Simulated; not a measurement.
# AlCl2H: molecular dynamics, part 2 of 2

Purpose: to follow the molecule's vibrations and see whether its bonds hold. The start is relaxed first. Runs: 250 steps of 1 fs at constant energy, with velocities drawn for 1000 K; 250 steps of 0.25 fs at constant energy, with velocities drawn for 200 K.

RKS r2SCAN/cc-pVDZ.

## 8. Run 2

250 steps of 0.25 fs at constant energy, with velocities drawn for 200 K, starting from the last frame of an earlier run, with new velocities.

File input.yaml:

```yaml
crystal:
  periodic: [false, false, false]
  atoms:
    - { symbol: Al, position_ang: [0.124187, 0.037433, 0.081643] }
    - { symbol: Cl, position_ang: [-0.054786, -0.011192, 2.190864] }
    - { symbol: Cl, position_ang: [1.885372, -0.006946, -1.147132] }
    - { symbol: H, position_ang: [-1.353659, -0.364112, -0.584728] }
basis:
  gaussian: { orbitals: cc-pVDZ }
hamiltonian:
  xc: r2scan
md:
  timestep: 0.25
  n_steps: 250
  ensemble: nve
  temperature: 200.0
  initial_velocities: maxwell_boltzmann
  seed: 474927
```

Started as:

```
$ dft run input.yaml --threads 1 --pin off --max-ram 2048MiB --backend cpu --events-out ev --progress --plain --runs-dir out
```

The program printed, cut to the lines that bear on the results:

```text
Warning: RAYON_NUM_THREADS=1 ignored (pool sized by the plan → 1); use --threads N
[...]
Functional definition: r2SCAN
[...]
666 factors; integrals over basis functions are off by at most 3.5e-4 eV
[...]
mean field -31659.65379867 eV, -1163.4708174169 hartree, gradient 4.8e-5 eV, S^2 0.000000; 0 other end points of the search recorded, 0 dependent functions left out
[...]
reference -31659.65380867 eV, -1163.4708177844 hartree; 24, 24 occupied and 35, 35 virtual orbitals, 666 factors
md step     0: t =     0.00 fs  T =   200.0 K  F+E_penalty+E_count = -31659.65379867 eV  E_kin = 0.051704 eV  conserved = -31659.60209467 eV  (23 SCF iters)
[...]
md step    18: t =     4.50 fs  T =   509.8 K  F+E_penalty+E_count = -31659.73401558 eV  E_kin = 0.131806 eV  conserved = -31659.60220993 eV  (21 SCF iters)
[...]
md step    36: t =     9.00 fs  T =   433.3 K  F+E_penalty+E_count = -31659.71412849 eV  E_kin = 0.112012 eV  conserved = -31659.60211646 eV  (21 SCF iters)
[...]
md step    54: t =    13.50 fs  T =   527.0 K  F+E_penalty+E_count = -31659.73839646 eV  E_kin = 0.136242 eV  conserved = -31659.60215477 eV  (21 SCF iters)
[...]
md step    72: t =    18.00 fs  T =   490.6 K  F+E_penalty+E_count = -31659.72893543 eV  E_kin = 0.126820 eV  conserved = -31659.60211507 eV  (18 SCF iters)
md step    73: t =    18.25 fs  T =   513.7 K  F+E_penalty+E_count = -31659.73493053 eV  E_kin = 0.132808 eV  conserved = -31659.60212261 eV  (21 SCF iters)
md step    74: t =    18.50 fs  T =   538.2 K  F+E_penalty+E_count = -31659.74127021 eV  E_kin = 0.139139 eV  conserved = -31659.60213086 eV  (21 SCF iters)
```

## 9. The log goes on: dynamics from the last frame of an earlier run

Output, continued, cut to the lines that bear on the results:

```text
md step    75: t =    18.75 fs  T =   563.5 K  F+E_penalty+E_count = -31659.74782318 eV  E_kin = 0.145683 eV  conserved = -31659.60213970 eV  (22 SCF iters)
[...]
md step    99: t =    24.75 fs  T =   639.9 K  F+E_penalty+E_count = -31659.76749430 eV  E_kin = 0.165416 eV  conserved = -31659.60207787 eV  (20 SCF iters)
[...]
md step   123: t =    30.75 fs  T =   762.1 K  F+E_penalty+E_count = -31659.79917773 eV  E_kin = 0.197027 eV  conserved = -31659.60215067 eV  (21 SCF iters)
[...]
md step   147: t =    36.75 fs  T =   743.7 K  F+E_penalty+E_count = -31659.79445676 eV  E_kin = 0.192270 eV  conserved = -31659.60218691 eV  (21 SCF iters)
[...]
md step   169: t =    42.25 fs  T =   434.5 K  F+E_penalty+E_count = -31659.71438573 eV  E_kin = 0.112316 eV  conserved = -31659.60206924 eV  (18 SCF iters)
md step   170: t =    42.50 fs  T =   442.0 K  F+E_penalty+E_count = -31659.71634992 eV  E_kin = 0.114273 eV  conserved = -31659.60207738 eV  (19 SCF iters)
```

## 10. The output, continued: dynamics from the last frame of an earlier run

The log, continued, cut to the lines that bear on the results:

```text
md step   171: t =    42.75 fs  T =   454.3 K  F+E_penalty+E_count = -31659.71954175 eV  E_kin = 0.117453 eV  conserved = -31659.60208888 eV  (18 SCF iters)
[...]
md step   191: t =    47.75 fs  T =   568.2 K  F+E_penalty+E_count = -31659.74902877 eV  E_kin = 0.146880 eV  conserved = -31659.60214899 eV  (22 SCF iters)
[...]
md step   211: t =    52.75 fs  T =   626.7 K  F+E_penalty+E_count = -31659.76414673 eV  E_kin = 0.162007 eV  conserved = -31659.60213985 eV  (22 SCF iters)
[...]
md step   231: t =    57.75 fs  T =   687.6 K  F+E_penalty+E_count = -31659.77987986 eV  E_kin = 0.177768 eV  conserved = -31659.60211145 eV  (22 SCF iters)
[...]
md step   249: t =    62.25 fs  T =   803.8 K  F+E_penalty+E_count = -31659.81001420 eV  E_kin = 0.207800 eV  conserved = -31659.60221371 eV  (21 SCF iters)
[...]
md step   250: t =    62.50 fs  T =   801.2 K  F+E_penalty+E_count = -31659.80935155 eV  E_kin = 0.207138 eV  conserved = -31659.60221382 eV  (24 SCF iters)
Total energy: -31659.80936160 eV, -1163.4765342492 hartree
Atom 0 at    -0.087713     0.004362    -0.027241 Å, force     0.933398    -0.147673    -0.244630 eV/Å
Atom 1 at     0.121470    -0.000683     2.074013 Å, force    -0.290257     0.040163     0.103595 eV/Å
Atom 2 at     1.871509     0.000052    -0.938699 Å, force    -0.588295     0.043297     0.041683 eV/Å
Atom 3 at    -1.392796    -0.094591    -0.890999 Å, force    -0.054845     0.064212     0.099351 eV/Å
Dipole moment:    -0.371037     0.029941    -0.119477 e Å
```

Run time: 10 min. Hardware: 1 thread of Arm Neoverse V2, shared host; peak memory 0.11 GiB.

## 11. The trajectory

One step in 13; energies are changes from step 0:

| time (fs) | T (K) | potential energy change (meV/atom) | total energy change (meV/atom) |
| --- | --- | --- | --- |
| 0.0 | 200 | 0.0 | 0.00 |
| 3.2 | 479 | -18.1 | -0.03 |
| 6.5 | 404 | -13.2 | -0.01 |
| 9.8 | 502 | -19.5 | -0.02 |
| 13.0 | 562 | -23.4 | -0.02 |
| 16.2 | 397 | -12.8 | 0.00 |
| 19.5 | 639 | -28.4 | -0.02 |
| 22.8 | 703 | -32.5 | -0.02 |
| 26.0 | 713 | -33.2 | -0.01 |
| 29.2 | 873 | -43.5 | -0.03 |
| 32.5 | 624 | -27.4 | 0.00 |
| 35.8 | 686 | -31.4 | -0.01 |
| 39.0 | 695 | -32.0 | -0.03 |
| 42.2 | 434 | -15.1 | 0.01 |
| 45.5 | 651 | -29.2 | -0.03 |
| 48.8 | 501 | -19.4 | 0.00 |
| 52.0 | 553 | -22.8 | -0.01 |
| 55.2 | 805 | -39.1 | -0.03 |
| 58.5 | 657 | -29.5 | 0.00 |
| 61.8 | 797 | -38.6 | -0.03 |
| 62.5 | 801 | -38.9 | -0.03 |

time (fs), T (K) and a bar:
```
      0.0        200 
      2.8        442 ############
      5.5        469 #############
      8.2        383 #########
     10.8        581 ##################
     13.5        527 ################
     16.2        397 #########
     19.0        589 ###################
     21.8        742 ##########################
     24.5        637 #####################
     27.2        828 ##############################
     30.0        827 ##############################
     32.5        624 ####################
     35.2        655 ######################
     38.0        757 ###########################
     40.8        500 ##############
     43.5        512 ###############
     46.2        650 #####################
     49.0        487 ##############
     51.8        532 ################
     54.2        765 ###########################
     57.0        737 ##########################
     59.8        680 #######################
     62.5        801 #############################
```

## 12. Frames from the trajectory

Extended XYZ, with forces in eV/Å:

```xyz
4
time_fs=7.8 T=368 dE=-0.0434
Al    0.117    0.035    0.073    0.874   -0.344    0.290
Cl   -0.041   -0.011    2.179    0.265    0.201    0.072
Cl    1.870   -0.007   -1.126    0.106    0.211    0.317
H    -1.112   -0.316   -0.688   -1.246   -0.068   -0.679
4
time_fs=15.5 T=405 dE=-0.0530
Al    0.115    0.023    0.063   -1.389   -0.522   -0.994
Cl   -0.022   -0.007    2.167    0.139    0.107    0.001
Cl    1.856   -0.005   -1.099    0.577    0.125    0.080
H    -1.196   -0.209   -0.947    0.674    0.290    0.913
4
time_fs=23.5 T=663 dE=-0.1198
Al    0.090    0.000    0.037    0.234    0.022    0.663
Cl   -0.001   -0.001    2.155    0.101   -0.011   -0.137
Cl    1.851    0.000   -1.070    0.751   -0.015   -0.100
H    -1.118    0.027   -0.855   -1.086    0.004   -0.425
4
time_fs=31.2 T=716 dE=-0.1335
Al    0.059   -0.022    0.018   -1.317    0.606   -0.174
Cl    0.022    0.004    2.142    0.097   -0.136   -0.154
Cl    1.858    0.005   -1.044    0.414   -0.132   -0.133
H    -1.351    0.266   -0.792    0.805   -0.338    0.461
4
time_fs=39.0 T=695 dE=-0.1282
Al    0.010   -0.032   -0.001    0.519    0.515    0.555
Cl    0.046    0.007    2.126    0.092   -0.207   -0.095
Cl    1.872    0.008   -1.019   -0.171   -0.180    0.004
H    -1.350    0.345   -0.604   -0.439   -0.128   -0.464
4
time_fs=47.0 T=618 dE=-0.1081
Al   -0.034   -0.031   -0.011    0.053    0.688   -0.039
Cl    0.072    0.007    2.108    0.014   -0.181   -0.005
Cl    1.883    0.007   -0.994   -0.638   -0.159    0.113
H    -1.489    0.327   -0.609    0.571   -0.347   -0.068
4
time_fs=54.8 T=792 dE=-0.1532
Al   -0.069   -0.017   -0.018    0.707    0.318   -0.158
Cl    0.098    0.004    2.091   -0.127   -0.088    0.060
Cl    1.883    0.004   -0.967   -0.798   -0.086    0.138
H    -1.476    0.165   -0.718    0.218   -0.144   -0.040
4
time_fs=62.5 T=801 dE=-0.1556
Al   -0.088    0.004   -0.027    0.933   -0.148   -0.245
Cl    0.121   -0.001    2.074   -0.290    0.040    0.104
Cl    1.871    0.000   -0.939   -0.588    0.043    0.042
H    -1.393   -0.095   -0.891   -0.055    0.064    0.099
```

On run 2: The temperature starts at 200 K and averages 637 K in the second half, where it ranges from 432 to 805 K; the start was no minimum (force components up to 1.1 eV/Å), and the potential energy that it sheds (28 meV/atom) turns into motion, which in so few atoms is no thermal temperature. The total energy strays from its start by at most 0.03 meV/atom, under 0.1 % of the mean kinetic energy, which is good for a step of 0.25 fs. The bonding pattern survives the run.

## 13. Results

What follows sums up all 2 parts.

| quantity | value |
| --- | --- |
| relaxation of the start | 4 moves, 0.194 eV lower |
| run 1: length | 250 steps of 1 fs |
| run 1: temperature, first and last step | 1000 and 166 K |
| run 1: temperature, second half | mean 483 K, from 81 to 824 K |
| run 1: potential energy, second half | +34 meV/atom from this run's first step |
| run 1: largest change of the total energy | 0.68 meV/atom |
| run 1: bonds formed or broken | 0 |
| run 2: length | 250 steps of 0.25 fs |
| run 2: temperature, first and last step | 200 and 801 K |
| run 2: temperature, second half | mean 637 K, from 432 to 805 K |
| run 2: potential energy, second half | -28 meV/atom from this run's first step |
| run 2: largest change of the total energy | 0.03 meV/atom |
| run 2: bonds formed or broken | 0 |

**Reading.** Mean temperatures of the second halves: 483 K, 637 K. No bond formed or broke in any run. Averages from a run of 62 fs with 4 atoms are rough. The nuclei move classically, without zero-point motion, which matters most for hydrogen.
